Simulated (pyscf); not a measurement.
Thermochemistry of product channels of HO–AsH₂ + GaH₃ on the singlet surface, in eV, from ωB97M-D3(BJ)/def2-TZVP energies (ideal gas, 1 atm, RRHO with modes under 100 cm⁻¹ raised to 100, one conformer, R ln 2 for chiral ones without a mode under 150 cm⁻¹). PySCF, gas phase, ωB97X-D3(BJ)/def2-SVP geometries. In the minimum used for HO–AsH–GaH₂, the oxygen also binds to gallium, closing a three-membered As–O–Ga ring.

```tsv
products	ΔE	ΔH(298 K)	ΔG(298 K)	ΔG(600 K)
HO–AsH–GaH₂ + H₂	-0.35	-0.36	-0.27	[?]
H₂Ga–O–AsH₂ + H₂	[?]	-0.60	-0.55	-0.51
```

### Question
Some entries are withheld; supply them.

### Answer

- HO–AsH–GaH₂ + H₂, ΔG(600 K): -0.21
- H₂Ga–O–AsH₂ + H₂, ΔE: -0.52

These are energies of the channels, which say nothing of barriers. HO–AsH–GaH₂ lies 1.07 eV over its isomer HO–GaH–AsH₂ (electronic energy, ωB97M-D3(BJ)/def2-TZVP). H₂Ga–O–AsH₂ lies 0.90 eV over its isomer HO–GaH–AsH₂ (electronic energy, ωB97M-D3(BJ)/def2-TZVP). Elements up to Kr have no core potential and no relativistic terms here.
